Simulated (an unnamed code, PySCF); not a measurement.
Species: C₂H₃O (charge 0, doublet). SMILES: C[C]=O
Geometry: optimised at B3LYP-D3(BJ)/def2-TZVP (unnamed code).

Wanted: enthalpy of formation at 298 K, in kcal/mol. Conventions: no dispersion term unless named; six Cartesian d functions in 6-31G* and its kin unless marked 5d; UHF or UKS for open shells; non-relativistic; spin-orbit terms left out. First-principles rows: single points at B3LYP-D3(BJ) geometries (unnamed code), with unscaled harmonic terms from B3LYP/6-31G* at its own minima, enthalpies of formation by atomisation with measured atoms.

| species | coefficient | E at M06-2X/6-31G* (5d) (PySCF), Eh | E at wB97X-V/def2-TZVPD (unnamed code), Eh | H(298 K) - E, kcal/mol |
|---|---|---|---|---|
| C[C]=O | +1 | -153.10180 | -153.19262 | 30.31 |
| C atom | -2 | -37.82757 | -37.84665 | - |
| H atom | -3 | -0.49667 | -0.50049 | - |
| O atom | -1 | -75.03133 | -75.06921 | - |

The atoms take no thermal term, since their enthalpies of formation at 0 K are used: the result is the sum of coefficient times E, plus the molecule's thermal term, plus number times (enthalpy of formation minus H(298) - H(0)) over the atoms. Measured values of the atoms (G2/97 table in ASE), kcal/mol:

| atom | number | enthalpy of formation of the gas at 0 K | H(298) - H(0) of the element's standard state |
|---|---|---|---|
| C | 2 | 169.98 | 0.25 |
| H | 3 | 51.63 | 1.01 |
| O | 1 | 58.99 | 1.04 |

Measured values: Active Thermochemical Tables 1.112 (ions: stationary electron), as tabulated in the package chemicals; they hold spin-orbit and core effects, anharmonicity.  Value to compare with, the measured value: -2.3 kcal/mol. 1 Eh = 627.5095 kcal/mol.

Work the quantity out at each level, and compare with the measured value.


- M06-2X/6-31G* (5d): the sum of coefficient times E is -0.92532 Eh, or -580.65 kcal/mol; the thermal terms add 30.31; the atoms' measured terms add 549.27. Result: -1.1 kcal/mol. Its error against the measured value is 1.2 kcal/mol.
- wB97X-V/def2-TZVPD: the sum of coefficient times E is -0.92864 Eh, or -582.73 kcal/mol; the thermal terms add 30.31; the atoms' measured terms add 549.27. Result: -3.2 kcal/mol. Its error against the measured value is -0.9 kcal/mol.
